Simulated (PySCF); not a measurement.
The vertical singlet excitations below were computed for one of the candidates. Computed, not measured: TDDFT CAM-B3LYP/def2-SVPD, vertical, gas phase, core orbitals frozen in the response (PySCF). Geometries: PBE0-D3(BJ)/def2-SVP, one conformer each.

```csv
state,E (eV),f,"main configurations (H = HOMO, L = LUMO)"
S1,6.59,0.112,"H→L+1 (78%), H-1→L+4 (9%)"
S2,6.94,0.016,"H→L (62%), H-2→L+1 (19%), H→L+2 (10%)"
S3,6.95,0.070,"H-1→L+1 (63%), H-2→L+1 (15%), H→L+4 (9%)"
S4,6.96,0.035,"H-2→L+1 (57%), H→L (17%), H-1→L+1 (12%)"
S5,7.08,0.0031,H-1→L (86%)
S6,7.65,0.0084,"H→L+2 (78%), H→L (10%)"
```

Task: Which structure fits? All have the formula C4H6N2.
A. `CC1=CN=CN1`
B. `Cc1ncc[nH]1`
C. `Cn1cccn1`

Result: C. Its S1, at 6.59 eV, is the highest among the candidates; the nearest of the others has S1 at 5.94 eV. S1 is HOMO→LUMO+1 (78%), HOMO-1→LUMO+4 (9%). Löwdin shares by element: HOMO carbon 61% or more, nitrogen 17% or more (atoms not listed hold the other 22%); LUMO carbon 49% or more, hydrogen 25% or more (atoms not listed hold the other 27%). At the same level the other candidates give, for their lowest levels:
- `Cc1cnc[nH]1`: 5.92 eV (f 0.001); 6.41 eV (f 0.224); 6.68 eV (f 0.005); 6.79 eV (f 0.005); 7.13 eV (f 0.044); HOMO -7.67, LUMO 1.09 eV
- `Cc1ncc[nH]1`: 5.94 eV (f 0.006); 6.48 eV (f 0.213); 6.77 eV (f 0.002); 6.89 eV (f 0.013); 7.12 eV (f 0.011); HOMO -7.68, LUMO 1.16 eV

Timing: 3 timed runs behind this (TDDFT CAM-B3LYP/def2-SVPD; inputs of 12 atoms) needed 27 to 44 s of wall time each, on one thread of Arm Neoverse V1 (where recorded). Some hosts were shared with other jobs, which can slow a run.
